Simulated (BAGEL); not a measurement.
**SiH4S2 (SMILES S[SiH2]S) at HF/STO-3G (density fitting with qzvpp-jkfit)**

Aim: the vertical electron affinity of SiH4S2 at HF/STO-3G (density fitting with qzvpp-jkfit), from 2 runs. 

The calculation is run with BAGEL 1.2.2.

1 further run of the same task is left out (it didn't finish).

## (1) The structure to begin with

The species is SiH4S2 (7 atoms), meant as a singlet with charge 0. As SMILES, `S[SiH2]S`. The shape is that of a PBE0-D4/def2-TZVP optimisation. This is one conformer, not always the lowest.

Bond lengths: S1–Si2 2.137 Å, Si2–S3 2.126 Å, S1–H4 1.345 Å, Si2–H5 1.484 Å, Si2–H6 1.482 Å, S3–H7 1.344 Å. Angles: S1–Si2–S3 108.8°, S1–Si2–H5 108.3°, S1–Si2–H6 113.2°, S3–Si2–H5 113.0°, S3–Si2–H6 104.0°, Si2–S1–H4 93.8°, Si2–S3–H7 94.4°, H5–Si2–H6 109.7°.

## (2) The energy at HF/STO-3G (density fitting with qzvpp-jkfit)

File hf.json:

```json
{ "bagel" : [

{
  "title" : "molecule",
  "basis" : "sto-3g",
  "df_basis" : "qzvpp-jkfit",
  "angstrom" : true,
  "geometry" : [
    { "atom" : "S", "xyz" : [      -1.440900,      -0.940100,      -0.544900 ] },
    { "atom" : "Si", "xyz" : [       0.000300,       0.422900,       0.249000 ] },
    { "atom" : "S", "xyz" : [       1.560800,      -0.688700,       1.171400 ] },
    { "atom" : "H", "xyz" : [      -1.898600,      -0.065600,      -1.458200 ] },
    { "atom" : "H", "xyz" : [       0.481300,       1.287400,      -0.857000 ] },
    { "atom" : "H", "xyz" : [      -0.535500,       1.264600,       1.345400 ] },
    { "atom" : "H", "xyz" : [       1.893800,      -1.348500,       0.048400 ] }
  ]
},

{
  "title" : "hf"
},

{
  "title" : "print",
  "file" : "orbitals.molden",
  "orbitals" : true
}

]}
```

The run is started by

```console
$ BAGEL_NUM_THREADS=1 BAGEL hf.json > hf.out
```

The program printed:

```text
* using 1 threads per process

  ===============================================================
  ===============================================================

  *** Geometry ***

  { "atom" : "S", "xyz" : [     -2.722906,     -1.776532,     -1.029712 ] },
  { "atom" : "Si", "xyz" : [      0.000567,      0.799165,      0.470542 ] },
  { "atom" : "S", "xyz" : [      2.949485,     -1.301454,      2.213625 ] },
  { "atom" : "H", "xyz" : [     -3.587834,     -0.123966,     -2.755599 ] },
  { "atom" : "H", "xyz" : [      0.909525,      2.432833,     -1.619495 ] },
  { "atom" : "H", "xyz" : [     -1.011948,      2.389748,      2.542438 ] },
  { "atom" : "H", "xyz" : [      3.578763,     -2.548296,      0.091463 ] },

  Number of auxiliary basis functions:      456

  Since a DF basis is specified, we compute 2- and 3-index integrals:
    o Being stored without compression. Storage requirement is 0.004 GB

  Number of basis functions:       31
  Number of electrons      :       50

    * METHOD: MOLECULE                             0.15

  *** RHF ***

  === Nuclear Repulsion ===
   195.3752361594

      * DIIS with orbital gradients will be used.

  === RHF iteration (sto-3g) ===
      0      -1074.24799548          0.01173128           0.03
      1      -1074.31083880          0.00221700           0.02
      2      -1074.31310486          0.00039025           0.02
      3      -1074.31322098          0.00005676           0.02
      4      -1074.31322378          0.00000911           0.02
      5      -1074.31322385          0.00000103           0.02
      6      -1074.31322385          0.00000020           0.02
      7      -1074.31322385          0.00000005           0.02
      8      -1074.31322385          0.00000001           0.02
    * SCF iteration converged.

    * Permanent dipole moment:
           (    0.043379,    -0.469428,     0.458480) a.u.

    * METHOD: HF                                   0.30

    * METHOD: PRINT                                0.00

  ===============================================================
```

Run time: 0.62 s. Hardware: 1 thread of Arm Neoverse V1, shared host; peak memory 0.084 GiB.

## (3) The doublet anion, same level

File hf.json:

```json
{ "bagel": [

{
  "title": "molecule",
  "basis": "sto-3g",
  "df_basis": "qzvpp-jkfit",
  "angstrom": true,
  "geometry": [
    { "atom": "S", "xyz": [   -1.440900,   -0.940100,   -0.544900 ] },
    { "atom": "Si", "xyz": [    0.000300,    0.422900,    0.249000 ] },
    { "atom": "S", "xyz": [    1.560800,   -0.688700,    1.171400 ] },
    { "atom": "H", "xyz": [   -1.898600,   -0.065600,   -1.458200 ] },
    { "atom": "H", "xyz": [    0.481300,    1.287400,   -0.857000 ] },
    { "atom": "H", "xyz": [   -0.535500,    1.264600,    1.345400 ] },
    { "atom": "H", "xyz": [    1.893800,   -1.348500,    0.048400 ] }
  ]
},
{
  "title": "uhf",
  "charge": -1,
  "nopen": 1
},
{
  "title": "print",
  "file": "orbitals.molden",
  "orbitals": true
}

]}
```

The run is started by

```console
$ BAGEL_NUM_THREADS=1 BAGEL hf.json > hf.out
```

The program printed:

```text
* using 1 threads per process

  ===============================================================
  ===============================================================

  *** Geometry ***

  { "atom" : "S", "xyz" : [     -2.722906,     -1.776532,     -1.029712 ] },
  { "atom" : "Si", "xyz" : [      0.000567,      0.799165,      0.470542 ] },
  { "atom" : "S", "xyz" : [      2.949485,     -1.301454,      2.213625 ] },
  { "atom" : "H", "xyz" : [     -3.587834,     -0.123966,     -2.755599 ] },
  { "atom" : "H", "xyz" : [      0.909525,      2.432833,     -1.619495 ] },
  { "atom" : "H", "xyz" : [     -1.011948,      2.389748,      2.542438 ] },
  { "atom" : "H", "xyz" : [      3.578763,     -2.548296,      0.091463 ] },

  Number of auxiliary basis functions:      456

  Since a DF basis is specified, we compute 2- and 3-index integrals:
    o Being stored without compression. Storage requirement is 0.004 GB

  Number of basis functions:       31
  Number of electrons      :       50

    * METHOD: MOLECULE                             0.15

  *** Open-shell HF ***

  === Nuclear Repulsion ===
   195.3752361594

      * DIIS with orbital gradients will be used.

  === UHF iteration (sto-3g) ===
      0      -1073.88944248          0.02136468           0.05
      1      -1073.95265035          0.00283209           0.05
      2      -1073.95742497          0.00099041           0.05
      3      -1073.95926503          0.00056309           0.05
      4      -1073.96024665          0.00025591           0.05
      5      -1073.96056653          0.00008027           0.05
      6      -1073.96061206          0.00004620           0.05
      7      -1073.96062831          0.00001700           0.05
      8      -1073.96062940          0.00001068           0.05
      9      -1073.96062966          0.00000966           0.05
     10      -1073.96063045          0.00000670           0.05
     11      -1073.96063086          0.00000410           0.05
     12      -1073.96063107          0.00000167           0.05
     13      -1073.96063110          0.00000074           0.05
     14      -1073.96063111          0.00000023           0.05
     15      -1073.96063111          0.00000015           0.05
     16      -1073.96063111          0.00000006           0.05
     17      -1073.96063111          0.00000003           0.05
     18      -1073.96063111          0.00000002           0.05
     19      -1073.96063111          0.00000001           0.05
    * SCF iteration converged.

    * S^2 (UHF) is 0.7626

    * Permanent dipole moment:
           (   -0.120214,    -0.321194,     0.058257) a.u.

    * METHOD: UHF                                  1.07

    * METHOD: PRINT                                0.00

  ===============================================================
```

It took 1.4 s on 1 thread of Arm Neoverse V1, shared host; peak memory 0.084 GiB.

## (4) Summary of results

At HF/STO-3G (density fitting with qzvpp-jkfit):

| quantity | value |
| --- | --- |
| singlet SiH4S2: total energy | -1074.31322 Eh |
| singlet SiH4S2: dipole moment | 1.67 D |
| singlet SiH4S2: HOMO energy | -7.11 eV |
| singlet SiH4S2: LUMO energy | 10.19 eV |
| singlet SiH4S2: HOMO–LUMO gap | 17.30 eV |
| doublet anion: total energy | -1073.96063 Eh |
| doublet anion: ⟨S²⟩ | 0.763 |
| vertical electron affinity (to the doublet anion) | -9.595 eV |

The anion lies 9.59 eV (221 kcal/mol) above the neutral: the electron isn't bound at this level, and such a value depends on the basis. Without diffuse functions anions come out too high. Hartree–Fock misses the correlation that binds many anions. In a minimal basis such a difference can be off by several eV, whatever the method.
